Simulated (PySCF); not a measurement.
Compound: C6H5NO2.
Atom-mapped SMILES: `[O:1]=[N+:2]([O-:3])[c:4]1[cH:5][cH:6][cH:7][cH:8][cH:9]1` (hydrogens: H10 on C5; H11 on C6; H12 on C7; H13 on C8; H14 on C9)

Cartesian coordinates in Å at the PBE0-D3(BJ)/def2-SVP level; atoms count from 1:
```xyz
14
C6H5NO2 angstrom
O      2.7357   -1.1078   -0.4233
N      2.2149   -0.0396   -0.1929
O      2.8056    1.0054   -0.0372
C      0.7476   -0.0092   -0.0928
C      0.1207    1.1888    0.2340
C     -1.2677    1.2065    0.3287
C     -2.0021    0.0428    0.0959
C     -1.3511   -1.1473   -0.2323
C      0.0369   -1.1813   -0.3284
H      0.7286    2.0767    0.4075
H     -1.7801    2.1358    0.5862
H     -3.0917    0.0634    0.1712
H     -1.9284   -2.0560   -0.4147
H      0.5817   -2.0908   -0.5812
```

Method: TDDFT wB97X-D/def2-SVPD, vertical, gas phase, core orbitals frozen in the response in PySCF.

Transition dipole moments from the ground state, in atomic units and in the frame of the coordinates above (overall signs are arbitrary), for the states with f of 0.002 or more among the lowest 6:

```
state  E (eV)      μx      μy      μz
   S3   4.882   0.017   0.386   0.097
   S4   5.219  -1.307   0.027   0.089
   S5   6.295   0.007   0.164   0.069
   S6   6.623  -0.036  -0.984  -0.198
```

**Question.** What oscillator strength does each state have?

**Answer.** f = (2/3) ΔE |μ|² with ΔE in hartree (27.2114 eV).

```csv
state,|μ|² (au),|μ| (D),f
S3,0.159,1.01,0.019
S4,1.716,3.33,0.219
S5,0.032,0.45,0.005
S6,1.009,2.55,0.164
```

**Question.** Which bond between heavy atoms lies closest to the direction of the S4 transition dipole?

**Answer.** N2–C4, C8–C9 and C5–C6, at 0° from it; next C7–C8 and C6–C7 at 60°.

**Question.** What angle do the transition dipoles of S4 and S6 make?

**Answer.** |cos θ| = |μa·μb| / (|μa| |μb|) = 0.00, so θ ≈ 90° (taken between 0 and 90°, since the signs are arbitrary).

**Question.** How is the summed strength of these states shared among x, y and z?

**Answer.** (2/3) Σ ΔE μα² gives 0.219 for x, 0.179 for y and 0.009 for z, 0.407 in all.

**Question.** What peak molar absorption coefficient would the strongest computed level give as a lone Gaussian band 0.4 eV wide at half height?

**Answer.** ε(max) = 2.175×10⁸ f / FWHM, with the width in cm⁻¹. S4: 2.175×10⁸ × 0.2194 / 3226 ≈ 15000 L mol⁻¹ cm⁻¹.

The run took 72 s of wall time on an Intel Xeon Platinum 8488C with one thread, on a shared host, and the process peaked at 1.1 GiB of memory.
